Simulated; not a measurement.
Spinel CdIn2S4, treated with HSE06 (plane waves, PAW).

The run printed, among other lines:

```
WARN output.stress: scf.exx.energy_threshold = 1e-6 eV is looser than the 1.4e-7 eV advised for a stress under a hybrid functional (1e-8 eV for each atom of …
Crystal: 14 atoms, lattice volume = 324.394 Å³
Basis set: ecut = 460 eV, 7343 PW (Γ), exchange–correlation on 108×108×108 points (8 copies of the dense FFT grid, shifted against one another)
Bands: 84, of which v1, the nominal top of the filled ones, is band 70 counted from 1 (69 counted from 0)
Symmetry: 48 space group operations
Space group: Fd-3m (ITA 227), of the structure as read, at distance tolerance 6.9e-5 Å
k-points: 8 of 64
SCF iter   1: F=—  HF=-46125.264549 eV  |F-HF|=—  |Δ(HF+E_count)|=         —  Δρ=1.34e-3  dr2=6.93e-3
SCF iter   2: F=—  HF=-46125.265167 eV  |F-HF|=—  |Δ(HF+E_count)|=   6.18e-4  Δρ=3.55e-4  dr2=6.65e-4
  ...
Crystal: 14 atoms, lattice volume = 324.394 Å³
Initial density: handed on by an earlier stage of this run
Crystal: 14 atoms, lattice volume = 324.394 Å³
SCF iter   5: F=—  HF=-46153.589123 eV  |F-HF|=—  |Δ(HF+E_count)|=   1.64e-8  Δρ=9.91e-7  dr2=5.54e-9
SCF iter   6: F=-46153.589123 eV  HF=-46153.589123 eV  |F-HF|=1.02e-10  |Δ(HF+E_count)|=   1.70e-9  Δρ=2.37e-7  dr2=1.66e-10
SCF 3 converged in 6 iterations: F = -46153.589123 eV  dr2 = 1.66e-10
Free energy (F): -46153.589124 eV
Internal energy: -46153.589124 eV  (E = F + TS)
E sigma→0 (E₀):  -46153.589124 eV
Fermi energy:    7.141651 eV
--- Forces (eV/Å), atoms counted from 1 ---
  atom   1  Cd     0.00000000     0.00000000    -0.00000000
  atom   2  Cd    -0.00000000     0.00000000     0.00000000
  atom   3  In     0.00000000    -0.00000000    -0.00000000
  atom   4  In     0.00000000    -0.00000000     0.00000000
  atom   5  In     0.00000000    -0.00000000     0.00000000
  atom   6  In     0.00000000    -0.00000000     0.00000000
  atom   7  S      0.00363374    -0.00363374     0.00363374
  atom   8  S      0.00363374    -0.00363374    -0.00363374
  atom   9  S      0.00363374     0.00363374    -0.00363374
  atom  10  S     -0.00363374     0.00363374    -0.00363374
  atom  11  S     -0.00363374    -0.00363374    -0.00363374
  atom  12  S      0.00363374     0.00363374     0.00363374
  atom  13  S     -0.00363374     0.00363374     0.00363374
  atom  14  S     -0.00363374    -0.00363374     0.00363374
--- Stress (GPa, compression-positive) ---
        0.004373       0.000000       0.000000
        0.000000       0.004373      -0.000000
        0.000000       0.000000       0.004373
  P = ⅓ Tr σ = 0.0044 GPa (0.044 kbar)
```

Task: Write an input file that produces this run.

Result: This is not unique; one that fits is 
Input:
```yaml
crystal:
  lattice:
    - [0.0, 5.453572361, 5.453572361]
    - [5.453572361, 0.0, 5.453572361]
    - [5.453572361, 5.453572361, 0.0]
  atoms:
    - { symbol: Cd, position: [0.0, 0.0, 0.0] }
    - { symbol: Cd, position: [0.25, 0.25, 0.25] }
    - { symbol: In, position: [0.625, 0.125, 0.625] }
    - { symbol: In, position: [0.125, 0.625, 0.625] }
    - { symbol: In, position: [0.625, 0.625, 0.125] }
    - { symbol: In, position: [0.625, 0.625, 0.625] }
    - { symbol: S, position: [0.384904651, 0.8452860471, 0.384904651] }
    - { symbol: S, position: [0.4047139529, 0.865095349, 0.865095349] }
    - { symbol: S, position: [0.384904651, 0.384904651, 0.8452860471] }
    - { symbol: S, position: [0.865095349, 0.4047139529, 0.865095349] }
    - { symbol: S, position: [0.384904651, 0.384904651, 0.384904651] }
    - { symbol: S, position: [0.865095349, 0.865095349, 0.865095349] }
    - { symbol: S, position: [0.8452860471, 0.384904651, 0.384904651] }
    - { symbol: S, position: [0.865095349, 0.865095349, 0.4047139529] }
basis:
  ecutwfc: 460
  ecutrho_ratio: 4
  xc_grid: 2
kpoints:
  mp_grid: { grid: [4, 4, 4] }
  band_path: { path: [[0, 0, 0], [0.0, 0.291667, -0.291667]], npoints: 1 }
hamiltonian:
  xc: hse06
  dispersion: none
  pseudopotentials: { kind: paw }
scf:
  occupations: { method: fermi_dirac, width: 0.01 }
  convergence: { dr2_threshold: 0.0000000014 }
output:
  forces: true
  stress: true
  eigenvalues: true
  write_bands: true
```

The PAW data were made under PBE.

The program is a first-principles code.
